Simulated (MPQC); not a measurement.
# BSiH2F (SMILES B[Si]F): levels of theory compared

We compute a comparison of 4 runs (UHF/STO-3G, UHF/def2-SVP, UHF/def2-SVPD, UPBE0/def2-SVP) of BSiH2F. 

The calculation is run with MPQC 2.3.1.

## 1. The structure to begin with

BSiH2F: 5 atoms, total charge 0, spin state triplet. SMILES: `B[Si]F`. The coordinates come from a GFN2-xTB relaxation.

Bond lengths: B1–Si2 1.877 Å, Si2–F3 1.654 Å, B1–H4 1.171 Å, B1–H5 1.174 Å. Angles: B1–Si2–F3 118.5°, Si2–B1–H4 120.0°, Si2–B1–H5 119.8°, H4–B1–H5 120.2°.

## 2. Energy and forces at UHF/STO-3G (run 1)

Input file run.in:

```
% BFH2Si
molecule<Molecule>: (
  symmetry = c1
  unit = angstrom
  { atoms geometry } = {
    B  [ 0.234950 0.685700 -0.124130 ]
    Si [ -0.890020 -0.807470 -0.293660 ]
    F  [ -0.519870 -2.176130 0.558950 ]
    H  [ -0.000350 1.667090 -0.717680 ]
    H  [ 1.175290 0.630810 0.576520 ]
  }
)
basis<GaussianBasisSet>: (
  name = "STO-3G"
  molecule = $:molecule
  basisdir = "."
  puream = yes
)
mpqc: (
  checkpoint = no
  savestate = no
  restart = no
  do_energy = yes
  do_gradient = yes
  optimize = no
  mole<UHF>: (
    molecule = $:molecule
    basis = $:basis
    total_charge = 0
    multiplicity = 3
    memory = 1000000000
    print_evals = yes
    print_npa = yes
    maxiter = 120
    value_accuracy = 1e-08
    guess_wavefunction<UHF>: (
      molecule = $:molecule
      total_charge = 0
      multiplicity = 3
      memory = 1000000000
      value_accuracy = 1e-3
      basis<GaussianBasisSet>: (
        name = "MINI (Huzinaga)"
        molecule = $:molecule
      )
    )
  )
)
```

The basis set STO-3G is read from a file made from the Basis Set Exchange's data (not shown).

The run is started by

```sh
$ mpqc run.in > run.out
```

The log of the run:

```text
MPQC: Massively Parallel Quantum Chemistry
[...]
      USCF::init: total charge = 0
[...]
      iter     1 energy = -411.3180584421 delta = 4.56495e-01
[...]
  <S^2>      = 2.004508
  total scf energy = -409.0818505875
[...]
Value of the MolecularEnergy: -409.0818505875
  Gradient of the MolecularEnergy:
      1   -0.0032047422
      2   -0.0001530146
      3   -0.0020231841
      4   -0.0040407629
      5    0.0118950061
      6   -0.0079987263
      7    0.0025015725
      8   -0.0166708730
      9    0.0089027558
     10   -0.0034283928
     11    0.0074644522
     12   -0.0058044410
[...]
      symmetry = c1
[...]
      nbasis = 21
[...]
    nalpha = 16
    nbeta = 14
[...]
```

Run time: 0.28 s. Hardware: 1 thread of Arm Neoverse V1, shared host.

## 3. Energy and gradient at UHF/def2-SVP (run 2)

Changes to run.in since step 2:

```diff
@@ -5,7 +5,7 @@
   { atoms geometry } = {
-    B  [ 0.234950 0.685700 -0.124130 ]
-    Si [ -0.890020 -0.807470 -0.293660 ]
-    F  [ -0.519870 -2.176130 0.558950 ]
-    H  [ -0.000350 1.667090 -0.717680 ]
-    H  [ 1.175290 0.630810 0.576520 ]
+    B  [ 0.234950     0.685700    -0.124130 ]
+    Si [ -0.890020    -0.807470    -0.293660 ]
+    F  [ -0.519870    -2.176130     0.558950 ]
+    H  [ -0.000350     1.667090    -0.717680 ]
+    H  [ 1.175290     0.630810     0.576520 ]
   }
@@ -13,3 +13,3 @@
 basis<GaussianBasisSet>: (
-  name = "STO-3G"
+  name = "def2-SVP"
   molecule = $:molecule
@@ -42,3 +42,3 @@
       basis<GaussianBasisSet>: (
-        name = "MINI (Huzinaga)"
+        name = "STO-2G"
         molecule = $:molecule
```

The basis set def2-SVP is read from a file made from the Basis Set Exchange's data (not shown).

The run is started by

```sh
$ mpqc run.in > run.out
```

The log of the run:

```text
MPQC: Massively Parallel Quantum Chemistry
[...]
      USCF::init: total charge = 0
[...]
      iter     1 energy = -396.6571152186 delta = 4.61547e-01
[...]
  <S^2>      = 2.006641
  total scf energy = -413.9823499787
[...]
Value of the MolecularEnergy: -413.9823499787
  Gradient of the MolecularEnergy:
      1   -0.0092131155
      2   -0.0124673017
      3   -0.0011452288
      4    0.0073575905
      5    0.0392617605
      6   -0.0115237734
      7    0.0068412065
      8   -0.0183195678
      9    0.0127359787
     10    0.0043477364
     11   -0.0106531420
     12    0.0076399707
[...]
      symmetry = c1
[...]
      nbasis = 56
[...]
    nalpha = 16
    nbeta = 14
[...]
```

Run time: 6.3 s. Hardware: 1 thread of Arm Neoverse V1, shared host; peak memory 0.28 GiB.

Run 3 isn't shown in full; the table further down has it.

## 4. Energy and forces at UPBE0/def2-SVP (run 4)

Input file input.in:

```
% BFH2Si
molecule<Molecule>: (
  symmetry = c1
  unit = bohr
  { atoms geometry } = {
    B  [ 0.44399115   1.29578520  -0.23457170 ]
    Si [ -1.68189405  -1.52589715  -0.55493697 ]
    F  [ -0.98241192  -4.11228971   1.05626242 ]
    H  [ -0.00066140   3.15034353  -1.35621865 ]
    H  [ 2.22097622   1.19205814   1.08946491 ]
  }
)
basis<GaussianBasisSet>: (
  name = "def2-SVP"
  molecule = $:molecule
  basisdir = "."
  puream = yes
)
mpqc: (
  checkpoint = no
  savestate = no
  restart = no
  do_energy = yes
  do_gradient = yes
  optimize = no
  mole<UKS>: (
    molecule = $:molecule
    basis = $:basis
    total_charge = 0
    multiplicity = 3
    memory = 1000000000
    print_evals = yes
    print_npa = yes
    maxiter = 120
    value_accuracy = 1e-08
    functional<SumDenFunctional>: (
      a0 = 0.25
      coefs = [ 0.75 1 ]
      funcs: [ <PBEXFunctional>: () <PBECFunctional>: () ]
    )
    integrator<RadialAngularIntegrator>: ( grid = xfine )
    guess_wavefunction<UHF>: (
      molecule = $:molecule
      total_charge = 0
      multiplicity = 3
      memory = 1000000000
      value_accuracy = 1e-3
      basis<GaussianBasisSet>: (
        name = "STO-3G"
        molecule = $:molecule
      )
    )
  )
)
```

The basis set def2-SVP is read from a file made from the Basis Set Exchange's data (not shown).

The run is started by

```sh
$ mpqc input.in > input.out
```

The log of the run:

```text
MPQC: Massively Parallel Quantum Chemistry
[...]
      USCF::init: total charge = 0
[...]
      iter     1 energy = -408.2878353680 delta = 4.61768e-01
[...]
  Integrated electron density error = -0.001604589819
  iter     1 energy = -414.4996487758 delta = 1.66330e-01
  Integrated electron density error = -0.001177432551
  iter     2 energy = -414.7504618326 delta = 3.46368e-02
[...]
  Integrated electron density error = 0.000003129072
  iter    27 energy = -414.8799830760 delta = 2.31866e-08
  Integrated electron density error = 0.000003129072
  iter    28 energy = -414.8799830760 delta = 2.20275e-08
  Integrated electron density error = 0.000003129073
  iter    29 energy = -414.8799830760 delta = 1.19478e-08
[...]
  <S^2>      = 2.003369
  total scf energy = -414.8799830760
[...]
  Integrated electron density error = 0.000003127503
  Total Gradient:
[...]
Value of the MolecularEnergy: -414.8799830760
  Gradient of the MolecularEnergy:
      1   -0.0046807685
      2   -0.0078566004
      3    0.0000832308
      4    0.0058582939
      5    0.0278438285
      6   -0.0076494099
      7    0.0045622465
      8   -0.0120260537
      9    0.0083506119
     10    0.0067023902
     11   -0.0129486169
     12    0.0103540999
[...]
        symmetry = c1
[...]
        nbasis = 56
[...]
      nalpha = 16
      nbeta = 14
[...]
```

Wall time 54 s (1 thread of Arm Neoverse V1, shared host); peak memory 0.28 GiB.

## 5. Overview of the runs

| run | level | starting guess | integration grid | energy (Eh) | ⟨S²⟩ | largest force (eV/Å) | wall time |
| --- | --- | --- | --- | --- | --- | --- | --- |
| 1 | UHF/STO-3G | MINI (Huzinaga) | – | -409.081851 | 2.005 | 0.980 | 0.28 s |
| 2 | UHF/def2-SVP | STO-2G | – | -413.982350 | 2.007 | 2.138 | 6.3 s |
| 3 | UHF/def2-SVPD | huckel STO-3G | – | -413.995448 | 2.007 | 1.922 | 53 s |
| 4 | UPBE0/def2-SVP | STO-3G | xfine | -414.879983 | 2.003 | 1.515 | 54 s |

## 6. Outcome

```
                       quantity          value
            run 4: total energy  -414.87998 Eh
                    run 4: ⟨S²⟩          2.003
run 4: largest force on an atom     1.515 eV/Å
```

What this shows: In run 1 the basis is minimal, so the values are rough. All runs together took 1.9 min, the longest 54 s.
